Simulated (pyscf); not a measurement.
A first-order saddle from PySCF, ωB97X-D3(BJ)/def2-SVP:

```
C
C 1 1.3109
C 1 1.3244 2 166.77
O 3 1.1722 1 173.63 2 0.43
H 2 1.0974 1 119.33 3 -180.00
H 3 1.3959 4 124.61 2 -179.75
```

Surface: singlet, charge 0. Lowest wavenumbers (cm⁻¹): 1312i, 231, 330, 641, 717.

Problem. What reaction is this the transition state of?

Solution. `[O]=[C]1[CH]=[CH]1` ⇌ `[CH]#[C][CH]=[O]`, a rearrangement read from left to right: C–C, C–H broken and C–H formed. At CCSD(T)/def2-TZVPP + ΔMP2(QZVPP) it lies +260.0 kJ/mol from the left side and +286.6 kJ/mol from the right (each side as separated species at their lowest minima found). This is the saddle that the search found; another between the same sides may lie lower. The CCSD(T) − MP2 part came from the unnamed code, without density fitting, on the same reference.
